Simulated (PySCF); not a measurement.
Gas-phase reaction: 3 CHF2 + 5 CH ⇌ 2 C2HF3 + 2 C2H3 (vinyl)

Energies from PySCF, thermal terms from the rigid-rotor harmonic-oscillator model, ideal gas at 1 bar. † marks an energy on the PBE0/def2-TZVP geometry and frequencies; other levels use their own. 6-31G* has spherical d functions here. Open shells (unrestricted): CHF2 (multiplicity 2), CH (multiplicity 2, electronic degeneracy 4), C2H3 (vinyl) (multiplicity 2); the rest are closed-shell singlets. Spin-orbit splitting is ignored; it lowers the true energy and changes the entropy of CH. B3LYP is the form with VWN-RPA correlation. CHF2: computed as isolated molecules; such fragments, hydroxides, amides, oligomers or adducts are transient or little studied in the gas. The harmonic model lacks anharmonicity and excited electronic states, which grow with temperature; levels with a mode under 35 cm⁻¹ are left out. Warning, spin contamination: CH (B3LYP/def2-TZVP†, BLYP/def2-TZVP†).

ΔH° and ΔS° at 298 K: B3LYP/6-31G* -2645 kJ, -631 J/K; B3LYP/def2-TZVP† -2601 kJ, -632 J/K; BLYP/def2-TZVP† -2603 kJ, -632 J/K.

Question: With the heat capacities included, give log10 K (1 bar) at 800, 1000, 1600, 2000, 2500 K from B3LYP/6-31G*, B3LYP/def2-TZVP†, BLYP/def2-TZVP†.

Answer: 
| T (K) | B3LYP/6-31G* | B3LYP/def2-TZVP† | BLYP/def2-TZVP† |
|---|---|---|---|
| 800 | 139.3 | 136.4 | 136.5 |
| 1000 | 104.7 | 102.3 | 102.4 |
| 1600 | 52.9 | 51.5 | 51.5 |
| 2000 | 35.8 | 34.6 | 34.6 |
| 2500 | 22.1 | 21.2 | 21.2 |
